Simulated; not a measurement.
How far each method lies from RCCSDT(Q) for GaBGeH⁺, triplet

Geometry: that of the GaBGeH, doublet, kept fixed.

```xyz
4

B     0.0000   -1.3705    0.0970
Ge    0.0000    0.1309    1.2513
Ga    0.0000    0.0654   -1.2800
H     0.0000    0.7400   -2.6815
```

Basis cc-pVDZ. Correlated methods freeze the noble-gas cores and the filled d shells of p-block atoms, which leaves 10 electrons in 44 orbitals. R marks a restricted (for open shells ROHF) determinant, U an unrestricted one. Active spaces: frontier = (10e, 10o) about the gap. No spin–orbit coupling is included, and no scalar relativity.

Full CI isn't at hand for all of this; RCCSDT(Q) serves as the reference, and is uncertain by about the last step of the cluster series. The frozen core follows each run's orbitals, which can shift R against U totals by a few meV for light atoms and by up to 0.1 eV past Ca.

The UHF ⟨S²⟩ is 2.146. The T1 diagnostic (RCCSD) is 0.0532 and the largest doubles amplitude (RCCSD) is 0.082.

```tsv
level	E − E(RHF) (eV)
RMP2	-4.8224
RCCSD	-5.7485
RCCSD(T)	-6.0612
```

Task: Estimate how far RCCSDT(Q) in cc-pVDZ lies from RCCSD(T). The table doesn't fix it; the size of (T) and the diagnostics are the guide.

Result: RCCSDT(Q) in cc-pVDZ lies 7.5 kJ/mol below RCCSD(T), which is 25 % of the (T) step (-30.2 kJ/mol). T1 is raised, but (T) still catches most of what CCSD lacks. The miss exceeds 1 kcal/mol.

The other levels:

| level | E − E(RCCSDT(Q)) (kJ/mol) | share of correlation (%) | wall time |
| --- | --- | --- | --- |
| BCCD(T) | 7.1 | 98.80 | 57 s |
| RCCSDT | 2.6 | 99.56 | – |
| CASSCF (frontier space) | 360.4 | 39.16 | – |
| NEVPT2 (frontier space) | 96.0 | 83.80 | 52 s |

The correlation energy at RCCSDT(Q), counted from RHF, is -6.139 eV. That run took 2 min on 1 thread of AMD EPYC, shared host.

Run but not shown, since their state or frozen core can't be matched to the reference's or they repeat it: UHF, UMP2, UCCSD, UCCSD(T), UCCSDT, UCCSDT(Q).

Times hold each run's SCF and search for its determinant on a shared host, so for small cases they say little of a method's own cost; they ran on 1 thread of AMD EPYC.
